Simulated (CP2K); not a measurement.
# C2H5O− (ethanolate) at Pade/SZV-MOLOPT-SR-GTH (core potential), part 2 of 2

CP2K 2026.2. Earlier steps stand in the parts before.

**3. The distorted shape at the same level**

Contents of gas.inp:

```
&FORCE_EVAL
 METHOD Quickstep
 &DFT
  BASIS_SET_FILE_NAME BASIS_MOLOPT
  POTENTIAL_FILE_NAME GTH_POTENTIALS
  CHARGE -1
  MULTIPLICITY 1
  &QS
   METHOD GPW
   EPS_DEFAULT 1.0E-10
  &END QS
  # plane-wave cutoff in Ry
  &MGRID
   CUTOFF 400
   REL_CUTOFF 50
   NGRIDS 4
  &END MGRID
  # cluster boundary conditions
  &POISSON
   PERIODIC NONE
   POISSON_SOLVER WAVELET
  &END POISSON
  &SCF
   SCF_GUESS ATOMIC
   EPS_SCF 1.0E-06
   MAX_SCF 150
   ADDED_MOS 10
   &DIAGONALIZATION
    ALGORITHM STANDARD
   &END DIAGONALIZATION
   &MIXING
    METHOD BROYDEN_MIXING
    ALPHA 0.3
    NBUFFER 4
   &END MIXING
  &END SCF
  # exchange and correlation
  &XC
   &XC_FUNCTIONAL PADE
   &END XC_FUNCTIONAL
  &END XC
  &PRINT
   &MOMENTS
    PERIODIC F
    REFERENCE COM
    MAX_MOMENT 1
   &END MOMENTS
   &MO ON
    ENERGIES T
    OCCUPATION_NUMBERS T
    NDIGITS 6
    &EACH
     QS_SCF 0
    &END EACH
    ADD_LAST NUMERIC
   &END MO
   &HIRSHFELD OFF
   &END HIRSHFELD
  &END PRINT
 &END DFT
 # atoms, cell and kinds
 &SUBSYS
  # vacuum box
  &CELL
   ABC [angstrom] 13.9 13.9 13.9
   PERIODIC NONE
  &END CELL
  &COORD
   C     -1.157672     1.495955    -0.673964
   C      0.455590    -0.573780     0.261950
   O      1.696460    -0.210870     0.553250
   H     -2.180752     1.154235    -0.904764
   H     -0.713592     1.926575    -1.579744
   H     -1.209682     2.290575     0.080346
   H      0.369470    -1.383990    -0.532330
   H     -0.127780    -1.019260     1.131420
  &END COORD
  &TOPOLOGY
   &CENTER_COORDINATES
   &END CENTER_COORDINATES
  &END TOPOLOGY
  &KIND C
   BASIS_SET SZV-MOLOPT-SR-GTH-q4
   POTENTIAL GTH-PADE-q4
  &END KIND
  &KIND O
   BASIS_SET SZV-MOLOPT-SR-GTH-q6
   POTENTIAL GTH-PADE-q6
  &END KIND
  &KIND H
   BASIS_SET SZV-MOLOPT-SR-GTH-q1
   POTENTIAL GTH-PADE-q1
  &END KIND
 &END SUBSYS
&END FORCE_EVAL
&GLOBAL
 PROJECT gas
 RUN_TYPE ENERGY
 PRINT_LEVEL MEDIUM
&END GLOBAL
```

Launch:

```
OMP_NUM_THREADS=1 cp2k.psmp -i gas.inp -o gas.out
```

Output:

```text
CP2K| version string:                                       CP2K version 2026.2
 CP2K| Input file name                                                   gas.inp

 GLOBAL| Basis set file name                                        BASIS_MOLOPT
 GLOBAL| Potential file name                                      GTH_POTENTIALS
 GLOBAL| Coordinate file name                                      __STD_INPUT__
 GLOBAL| Method name                                                        CP2K
 GLOBAL| Project name                                                        gas
 GLOBAL| Run type                                                         ENERGY
 GLOBAL| FFT library                                                       FFTW3
 GLOBAL| Diagonalization library                                       ScaLAPACK
 GLOBAL| Global print level                                               MEDIUM
 GLOBAL| Total number of message passing processes                             1
 GLOBAL| Number of threads for this process                                    1
 GLOBAL| CPU model name                                                  UNKNOWN

 CELL| Volume [angstrom^3]:                                          2685.619000
 CELL| Vector a [angstrom]:      13.900     0.000     0.000   |a| =    13.900000
 CELL| Vector b [angstrom]:       0.000    13.900     0.000   |b| =    13.900000
 CELL| Vector c [angstrom]:       0.000     0.000    13.900   |c| =    13.900000
 CELL| Angle (b,c), alpha [degree]:                                    90.000000
 CELL| Angle (a,c), beta  [degree]:                                    90.000000
 CELL| Angle (a,b), gamma [degree]:                                    90.000000
 CELL| Numerically orthorhombic:                                             YES
 CELL| Periodicity                                                          NONE

 GENERATE|  Preliminary Number of Bonds generated:                             0
 GENERATE|  Achieved consistency in connectivity generation.

 *** WARNING in qs_environment.F:2210 :: More added MOs requested than     ***
 *** available. The full set of unoccupied MOs will be used. Use           ***
 *** 'ADDED_MOS -1' to always use all available MOs and to get rid of this ***
 *** warning.                                                              ***

 DFT| Spin restricted Kohn-Sham (RKS) calculation                            RKS
 DFT| Multiplicity                                                             1
 DFT| Number of spin states                                                    1
 DFT| Charge                                                                  -1
 DFT| Self-interaction correction (SIC)                                       NO
 DFT| Cutoffs: density                                              1.000000E-10
 DFT|          gradient                                             1.000000E-10
 DFT|          tau                                                  1.000000E-10
 DFT|          cutoff_smoothing_range                               0.000000E+00
 DFT| XC density smoothing                                                  NONE
 DFT| XC derivatives                                                          PW

 FUNCTIONAL| PADE:

 QS| Method:                                                                 GPW
 QS| Density plane wave grid type                        NON-SPHERICAL FULLSPACE
 QS| Number of grid levels:                                                    4
 QS| Density cutoff [a.u.]:                                                200.0
 QS| Multi grid cutoff [a.u.]: 1) grid level                               200.0
 QS|                           2) grid level                                66.7
 QS|                           3) grid level                                22.2
 QS|                           4) grid level                                 7.4
 QS| Grid level progression factor:                                          3.0
 QS| Relative density cutoff [a.u.]:                                        25.0
 QS| Interaction thresholds: eps_pgf_orb:                                1.0E-05
 QS|                         eps_filter_matrix:                          0.0E+00
 QS|                         eps_core_charge:                            1.0E-12
 QS|                         eps_rho_gspace:                             1.0E-10
 QS|                         eps_rho_rspace:                             1.0E-10
 QS|                         eps_gvg_rspace:                             1.0E-05
 QS|                         eps_ppl:                                    1.0E-02
 QS|                         eps_ppnl:                                   1.0E-07

 ATOMIC KIND INFORMATION

  1. Atomic kind: C                                     Number of atoms:       2

     Orbital Basis Set                                      SZV-MOLOPT-SR-GTH-q4

       Number of orbital shell sets:                                           1
       Number of orbital shells:                                               2
       Number of primitive Cartesian functions:                                5
       Number of Cartesian basis functions:                                    4
       Number of spherical basis functions:                                    4
       Norm type:                                                              2

       Atomic covalent radius [Angstrom]:                                  0.770

       Atomic van der Waals radius [Angstrom]:                             1.700

[... 122 lines left out ...]
  Step     Update method      Time    Convergence         Total energy    Change
[... 30 lines left out ...]
  *** SCF run converged in    28 steps ***

  Electronic density on regular grids:        -19.9999999995        0.0000000005
  Core density on regular grids:               18.9999999988       -0.0000000012
  Total charge density on r-space grids:       -1.0000000007
  Total charge density g-space grids:          -1.0000000007

  Overlap energy of the core charge distribution:               0.00000177389348
  Self energy of the core charge distribution:                -73.94230941723519
  Core Hamiltonian energy:                                     23.75070635799495
  Hartree energy:                                              29.15417414444478
  Exchange-correlation energy:                                 -8.94919118022545

  Total energy:                                               -29.98661832112744

 MO| EIGENVALUES AND OCCUPATION NUMBERS
 MO|
 MO|  Index      Eigenvalue [a.u.]        Eigenvalue [eV]             Occupation
 MO|      1              -0.580576             -15.798269               2.000000
 MO|      2              -0.315389              -8.582176               2.000000
 MO|      3              -0.264110              -7.186809               2.000000
[... 13 lines of this table left out ...]
 MO|     17               0.736157              20.031847               0.000000
 MO| Sum:                                                              20.000000
 MO| E(Fermi):            0.168260 a.u.          4.578574 eV
 MO| Band gap:            0.084355 a.u.          2.295419 eV

 !-----------------------------------------------------------------------------!
                     Mulliken Population Analysis

 #  Atom  Element  Kind  Atomic population                           Net charge
       1     C        1          4.477597                             -0.477597
       2     C        1          4.066194                             -0.066194
       3     O        2          6.611952                             -0.611952
[... 4 lines of this table left out ...]
       8     H        3          0.960328                              0.039672
 # Total charge                             20.000000                 -1.000000

 !-----------------------------------------------------------------------------!

 ELECTRIC/MAGNETIC MOMENTS
  Reference Point [Bohr]             14.21256806     12.72547269     13.64458611
  Charges
    Electronic=    -20.00000000    Core=    19.00000000    Total=    -1.00000000
  Dipoles are based on the traditional operator.
  Dipole moment [Debye]
    X= -0.1382454E+01 Y= -0.9610662E+00 Z= -0.2025340E+00  Total=      1.6958324

 ENERGY| Total FORCE_EVAL ( QS ) energy [hartree]            -29.986618321127445

 MEMORY| Estimated peak process memory [MiB]                                2695

 -------------------------------------------------------------------------------
 ----                             MULTIGRID INFO                            ----
 -------------------------------------------------------------------------------
 count for grid        1:           1872          cutoff [a.u.]          200.00
 count for grid        2:            823          cutoff [a.u.]           66.67
 count for grid        3:            500          cutoff [a.u.]           22.22
 count for grid        4:            143          cutoff [a.u.]            7.41
 total gridlevel count  :           3338

 -------------------------------------------------------------------------------
 -                                                                             -
 -                                T I M I N G                                  -
 -                                                                             -
 -------------------------------------------------------------------------------
 SUBROUTINE                       CALLS  ASD         SELF TIME        TOTAL TIME
                                MAXIMUM       AVERAGE  MAXIMUM  AVERAGE  MAXIMUM
 CP2K                                 1  1.0    0.306    0.306   82.819   82.819
 qs_energies                          1  2.0    0.000    0.000   80.978   80.978
 scf_env_do_scf                       1  3.0    0.000    0.000   79.575   79.575
 scf_env_do_scf_inner_loop           28  4.0    0.002    0.002   79.575   79.575
 qs_ks_update_qs_env                 28  5.0    0.000    0.000   54.242   54.242
 rebuild_ks_matrix                   28  6.0    0.000    0.000   54.240   54.240
 qs_ks_build_kohn_sham_matrix        28  7.0    0.003    0.003   54.240   54.240
 fft_wrap_pw1pw2                    369  8.9    0.006    0.006   41.513   41.513
 fft_wrap_pw1pw2_200                198  9.4    5.300    5.300   40.044   40.044
 pw_poisson_solve                    28  8.0    3.442    3.442   37.474   37.474
 fft3d_s                            370 10.9   21.264   21.264   21.273   21.273
 ps_wavelet_solve                    28  9.0   15.451   15.451   15.862   15.862
 qs_rho_update_rho_low               29  5.0    0.000    0.000   14.227   14.227
 calculate_rho_elec                  29  6.0    0.492    0.492   14.226   14.226
 density_rs2pw                       29  7.0    0.002    0.002   13.323   13.323
 -------------------------------------------------------------------------------

 -------------------------------------------------------------------------------
```

It took 83 s on 1 thread of Arm Neoverse V2, shared host; peak memory 2.8 GiB.

**4. Outcome**

What follows sums up all 2 parts.

Level: Pade/SZV-MOLOPT-SR-GTH (core potential).

| quantity | value |
| --- | --- |
| first shape: total energy | -30.07638 Eh |
| first shape: HOMO energy | 7.29 eV |
| first shape: LUMO energy | 16.95 eV |
| first shape: HOMO–LUMO gap (to an unbound level, set by the basis) | 9.66 eV |
| distorted shape: total energy | -29.98662 Eh |
| distorted shape: HOMO energy | 4.58 eV |
| distorted shape: LUMO energy | 6.87 eV |
| distorted shape: HOMO–LUMO gap (to an unbound level, set by the basis) | 2.30 eV |
| energy change with the C1–C2 bond stretched from 1.548 to 2.786 Å | 2.442 eV |

What this shows: With the C1–C2 bond stretched from 1.548 to 2.786 Å the energy rises by 2.44 eV (56 kcal/mol). The first shape isn't relaxed at this level, so the change isn't measured from a minimum. The minimal basis adds a large error of its own. The HOMO (first shape) lies at positive energy, 7.29 eV; only total energies tell whether the electron is bound. The HOMO (distorted shape) lies at positive energy, 4.58 eV; only total energies tell whether the electron is bound.
